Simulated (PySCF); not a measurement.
# [S4]2− ([S4]2-) at CCSD(T)/STO-3G

Aim: the vertical singlet–triplet gap of [S4]2− ([S4]2-) at CCSD(T)/STO-3G, from 2 runs. The job is set up through a Python script.

Program for the calculation: PySCF 2.14.0.

11 further runs of the same task are left out: 2 that didn't finish, 9 set aside as unsound or not needed.

## Step 1: The molecule

[S4]2−: 4 atoms, total charge -2, spin state singlet. The shape is that of a GFN2-xTB optimisation.

Bond lengths: S1–S2 1.994 Å, S2–S3 2.110 Å, S3–S4 1.994 Å. Angles: S1–S2–S3 112.2°, S2–S3–S4 112.2°.

## Step 2: A single-point energy at CCSD(T)/STO-3G

run.py reads:

```python
from pyscf import gto, scf, cc

mol = gto.M(
    atom='S -1.447470 0.791440 1.641580; S 0.409070 0.724090 0.917360; S 0.447450 0.225710 -1.132780; S 0.590950 -1.741240 -1.426160',
    verbose=3,
    max_memory=1860,
    basis='sto-3g',
    spin=0,
    charge=-2,
)

mf = scf.RHF(mol)
mf.conv_tol = 1e-10
mf.kernel()
if not mf.converged:
    mf = mf.newton().run(mf.mo_coeff, mf.mo_occ)

mycc = cc.CCSD(mf, frozen=20)
mycc.kernel()
e_t = mycc.ccsd_t()
e_final = mycc.e_tot + e_t
print(f'total energy: {e_final:.8f} hartree')
```

On the command line:

```sh
$ OMP_NUM_THREADS=1 python run.py
```

The program printed:

```text
converged SCF energy = -1572.17897108076
E(CCSD) = -1572.252601729294  E_corr = -0.07363064853689084
CCSD(T) correction = -0.00120139756890711
total energy: -1572.25380313 hartree
```

It took 0.73 s on 1 thread of Intel Xeon Platinum 8375C at 2.90GHz (Ice Lake), shared host; peak memory 0.11 GiB.

## Step 3: The triplet

run.py reads:

```python
from pyscf import gto, cc

mol = gto.Mole()
mol.atom = '''
S     -2.735322     1.495605     3.102137
S      0.773030     1.368332     1.733559
S      0.845558     0.426530    -2.140644
S      1.116734    -3.290467    -2.695052
'''
mol.spin = 2
mol.unit = 'bohr'
mol.verbose = 3
mol.charge = -2
mol.basis = 'sto-3g'
mol.max_memory = 1860
mol.build()

mf = mol.UHF()
mf.conv_tol = 1e-10
mf.kernel()
if not mf.converged:
    mf = mf.newton().run(mf.mo_coeff, mf.mo_occ)

mycc = cc.CCSD(mf, frozen=20)
mycc.kernel()
e_t = mycc.ccsd_t()
e_tot = mycc.e_tot + e_t
print(f'total energy: {e_tot:.8f} hartree')
```

On the command line:

```sh
$ OMP_NUM_THREADS=1 python run.py
```

The program printed:

```text
WARN: HOMO 0.037415069267501 >= LUMO -0.205423660086657

converged SCF energy = -1572.00835355953  <S^2> = 2.0170238  2S+1 = 3.0113278
E(UCCSD) = -1572.096247619929  E_corr = -0.08789406039720915
UCCSD(T) correction = -0.00364524554554764
total energy: -1572.09989287 hartree
```

Run time: 1.5 s. Hardware: 1 thread of Intel Xeon Platinum 8375C at 2.90GHz (Ice Lake), shared host; peak memory 0.12 GiB.

## Step 4: What came out

At CCSD(T)/STO-3G, 20 core orbitals frozen:

```
                                                           quantity           value
                                              singlet: total energy  -1572.25380 Eh
                       singlet: HOMO energy (Hartree–Fock orbitals)         8.34 eV
                       singlet: LUMO energy (Hartree–Fock orbitals)        21.19 eV
     singlet: HOMO–LUMO gap (to an unbound level, set by the basis)        12.84 eV
              singlet: correlation energy (20 core orbitals frozen)       -74.8 mEh
                                            singlet: (T) correction       -1.20 mEh
                                             singlet: T1 diagnostic           0.011
                                              triplet: total energy  -1572.09989 Eh
triplet: HOMO energy (Hartree–Fock orbitals) (highest over α and β)        12.10 eV
 triplet: LUMO energy (Hartree–Fock orbitals) (lowest over α and β)        15.91 eV
              triplet: correlation energy (20 core orbitals frozen)       -91.5 mEh
                                            triplet: (T) correction       -3.65 mEh
                         triplet: ⟨S²⟩ of the reference determinant           2.017
                                             triplet: T1 diagnostic           0.025
                   vertical energy of the triplet above the singlet        4.188 eV
```

**Reading.** At this shape the triplet lies 4.19 eV (97 kcal/mol) above the singlet. For an anion a state so high probably lies above electron detachment. In a minimal basis such a difference can be off by several eV, whatever the method. Mulliken charges (singlet) of the mean-field density run from -0.70 on S1 to -0.30 on S2. The triples (singlet) make up 1.6 % of the correlation energy. The HOMO (singlet) lies at positive energy, 8.34 eV: the electron is unbound at this level or held by a compact basis; values depend on the basis. The triples (triplet) make up 4.0 % of the correlation energy.
